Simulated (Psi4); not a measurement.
# C3H7F (2-fluoropropane): HF/cc-pVDZ

What is the energy change on altering one bond length of C3H7F (2-fluoropropane) at HF/cc-pVDZ? 

Program for the calculation: Psi4 1.11.

3 further runs of the same task are left out: 3 set aside as unsound or not needed.

## 1. The structure to begin with

C3H7F has 11 atoms, charge 0, and is taken as a singlet. SMILES: `CC(C)F`. Geometry: relaxed at PBE0-D4/def2-TZVP.

Bond lengths: C1–C2 1.508 Å, C2–C3 1.508 Å, C2–F4 1.396 Å, C1–H5 1.091 Å, C1–H6 1.092 Å, C1–H7 1.092 Å, C2–H8 1.096 Å, C3–H9 1.092 Å, C3–H10 1.091 Å, C3–H11 1.092 Å. Some angles: C1–C2–C3 113.9°, C1–C2–F4 108.3°, C3–C2–F4 108.3°, C1–C2–H8 110.1°, C3–C2–H8 110.1°, F4–C2–H8 105.9°, C2–C1–H5 110.6°, C2–C1–H6 110.3°, C2–C1–H7 110.4°, C2–C3–H9 110.4°.

## 2. Energy and forces at HF/cc-pVDZ

job.in

```
memory 1.6 GB

molecule {
  C
  C 1 1.507872
  C 2 1.507821 1 113.85887
  F 2 1.395975 3 108.25902 1 120.43626
  H 1 1.091138 2 110.58045 4 56.8664
  H 1 1.092402 5 108.41938 2 -121.0406
  H 1 1.092498 5 108.64619 6 -117.70059
  H 2 1.096392 4 105.93567 1 118.06034
  H 3 1.092496 2 110.3566 8 178.72969
  H 3 1.091133 9 108.63987 2 121.39149
  H 3 1.092465 10 108.42862 9 -117.69456
  symmetry c1
  no_reorient
  no_com
}

set {
  basis         cc-pVDZ
  reference     rhf
  puream        true
  e_convergence 1e-09
  d_convergence 1e-08
  scf_type      pk
}

e_tot, wfn = gradient("scf", return_wfn=True)
```

On the command line:

```bash
$ psi4 -i job.in -o job.out -n 1
```

job.out:

```text
[...]
  Running in c1 symmetry.
[...]
  Nuclear repulsion =  133.058594560611880
[...]
  Multiplicity = 1
[...]
  Nalpha       = 17
  Nbeta        = 17
[...]
    Number of basis functions: 91
[...]
   @RHF iter   1:  -217.02675428680456   -5.69711e-01   4.55162e-03 ADIIS/DIIS
[...]
   @RHF iter  11:  -217.13389859483505   -2.92744e-12   4.32279e-09 DIIS
[...]
    Orbital Energies [Eh]
    ---------------------
    Doubly Occupied:
       1A    -26.261013     2A    -11.308598     3A    -11.228306
       4A    -11.228286     5A     -1.573454     6A     -1.066917
       7A     -0.951748     8A     -0.819063     9A     -0.698718
      10A     -0.661640    11A     -0.648674    12A     -0.584328
      13A     -0.552310    14A     -0.548810    15A     -0.535783
      16A     -0.484846    17A     -0.478866
[...]
  @RHF Final Energy:  -217.13389859483505
   => Energetics <=
    Nuclear Repulsion Energy =            133.0585945606118798
    One-Electron Energy =                -561.1222692969149648
    Two-Electron Energy =                 210.9297761414680394
    Total Energy =                       -217.1338985948350455
[...]
 Multipole Moments:
 ------------------------------------------------------------------------------------
     Multipole            Electronic (a.u.)      Nuclear  (a.u.)        Total (a.u.)
 ------------------------------------------------------------------------------------
 L = 1.  Multiply by 2.5417464519 to convert [e a0] to [Debye]
 Dipole X            :         -3.1247542            3.7708795            0.6461252
 Dipole Y            :          3.7664716           -4.1922722           -0.4258007
 Dipole Z            :          2.4525802           -2.7297766           -0.2771963
 Magnitude           :                                                    0.8219622
[...]
  -Total Gradient:
     Atom            X                  Y                   Z
    ------   -----------------  -----------------  -----------------
       1        0.000537508438    -0.000476898333     0.003161547911
       2        0.001891518932    -0.007277160296    -0.004689247483
       3        0.000531342957     0.002747267355    -0.001710507518
       4       -0.006588523035     0.004419752814     0.002864939785
       5        0.000319323389     0.000351977776    -0.000188191226
       6        0.000205137348    -0.000147067782    -0.000160013247
       7       -0.000194317410    -0.000687166363     0.000239985792
       8        0.002950647099     0.001394025319     0.000901728263
       9       -0.000190232854    -0.000059025652    -0.000719700287
      10        0.000303006754    -0.000027095571     0.000393779938
      11        0.000234588380    -0.000238609266    -0.000094321930
[...]
```

Wall time 14 s (1 thread of Intel Xeon Platinum 8259CL at 2.50GHz (Skylake/Cascade Lake), shared host); peak memory 0.33 GiB.

## 3. The distorted shape: the energy at HF/cc-pVDZ

calc.py

```python
import psi4

psi4.set_memory(1600000000)
psi4.set_num_threads(1)
psi4.set_output_file('c3h7f.out', False)

m = psi4.geometry("""
0 1
C
C 1 1.507872
C 2 1.507821 1 113.85887
F 2 1.395975 3 108.25902 1 120.43626
H 1 1.091138 2 110.58045 4 56.8664
H 1 1.092402 5 108.41938 2 -121.0406
H 1 1.2564 5 108.64619 6 -117.70059
H 2 1.096392 4 105.93567 1 118.06034
H 3 1.092496 2 110.3566 8 178.72969
H 3 1.091133 9 108.63987 2 121.39149
H 3 1.092465 10 108.42862 9 -117.69456
symmetry c1
no_reorient
no_com
""")

options = {'puream': True, 'e_convergence': 1e-09, 'd_convergence': 1e-08, 'scf_type': 'pk'}
psi4.set_options(options)

energy_value, wavefunction = psi4.energy('scf/cc-pVDZ', return_wfn=True)
psi4.oeprop(wavefunction, 'WIBERG_LOWDIN_INDICES', 'MULLIKEN_CHARGES', 'DIPOLE', title='SCF')
print('E =', round(energy_value, 9))
```

On the command line:

```bash
$ python calc.py
```

c3h7f.out:

```text
[...]
  Running in c1 symmetry.
[...]
  Nuclear repulsion =  132.459212807297860
[...]
  Multiplicity = 1
[...]
  Nalpha       = 17
  Nbeta        = 17
[...]
    Number of basis functions: 91
[...]
   @RHF iter   1:  -217.01401362268146   -6.46197e-01   4.48011e-03 DIIS/ADIIS
[...]
   @RHF iter  11:  -217.12054505045910   -3.49587e-12   4.60350e-09 DIIS
[...]
    Orbital Energies [Eh]
    ---------------------
    Doubly Occupied:
       1A    -26.261727     2A    -11.310994     3A    -11.246120
       4A    -11.228642     5A     -1.574119     6A     -1.065276
       7A     -0.946218     8A     -0.814670     9A     -0.698623
      10A     -0.661518    11A     -0.648971    12A     -0.582515
      13A     -0.550633    14A     -0.537641    15A     -0.528846
      16A     -0.486751    17A     -0.471927
[...]
  @RHF Final Energy:  -217.12054505045910
   => Energetics <=
    Nuclear Repulsion Energy =            132.4592128072978596
    One-Electron Energy =                -559.9291337752321169
    Two-Electron Energy =                 210.3493759174751858
    Total Energy =                       -217.1205450504590999
[...]
 Multipole Moments:
 ------------------------------------------------------------------------------------
     Multipole            Electronic (a.u.)      Nuclear  (a.u.)        Total (a.u.)
 ------------------------------------------------------------------------------------
 L = 1.  Multiply by 2.5417464519 to convert [e a0] to [Debye]
 Dipole X            :         -2.9722105            3.6617440            0.6895335
 Dipole Y            :          3.8646269           -4.2629663           -0.3983394
 Dipole Z            :          2.5318368           -2.7780287           -0.2461919
 Magnitude           :                                                    0.8335113
[...]
  Mulliken Charges: (a.u.)
   Center  Symbol    Alpha    Beta     Spin     Total
       1     C     3.04437  3.04437  0.00000 -0.08874
       2     C     2.89596  2.89596  0.00000  0.20808
       3     C     3.01795  3.01795  0.00000 -0.03591
       4     F     4.68348  4.68348  0.00000 -0.36696
       5     H     0.47322  0.47322  0.00000  0.05355
       6     H     0.48067  0.48067  0.00000  0.03865
       7     H     0.47334  0.47334  0.00000  0.05332
       8     H     0.48938  0.48938  0.00000  0.02123
       9     H     0.47911  0.47911  0.00000  0.04177
      10     H     0.47729  0.47729  0.00000  0.04541
      11     H     0.48521  0.48521  0.00000  0.02959
[...]
```

The script printed:

```text
E = -217.12054505
```

Run time: 5.7 s. Hardware: 1 thread of Intel Xeon Platinum 8259CL at 2.50GHz (Skylake/Cascade Lake), shared host; peak memory 0.33 GiB.

## 4. What came out

At HF/cc-pVDZ:

| quantity | value |
| --- | --- |
| first shape: total energy | -217.13390 Eh |
| first shape: dipole moment | 2.09 D |
| first shape: HOMO energy | -13.03 eV |
| first shape: LUMO energy | 4.88 eV |
| first shape: HOMO–LUMO gap | 17.91 eV |
| first shape: largest force on an atom | 0.456 eV/Å |
| distorted shape: total energy | -217.12055 Eh |
| distorted shape: dipole moment | 2.12 D |
| distorted shape: HOMO energy | -12.84 eV |
| distorted shape: LUMO energy | 4.84 eV |
| distorted shape: HOMO–LUMO gap | 17.68 eV |
| energy change with the C1–H7 bond stretched from 1.092 to 1.256 Å | 0.363 eV |

**Reading.** With the C1–H7 bond stretched from 1.092 to 1.256 Å the energy rises by 0.36 eV (8.4 kcal/mol). The first shape isn't relaxed at this level, so the change isn't measured from a minimum. The largest force (first shape) is 0.46 eV/Å: the shape isn't a stationary point for this species at this level.
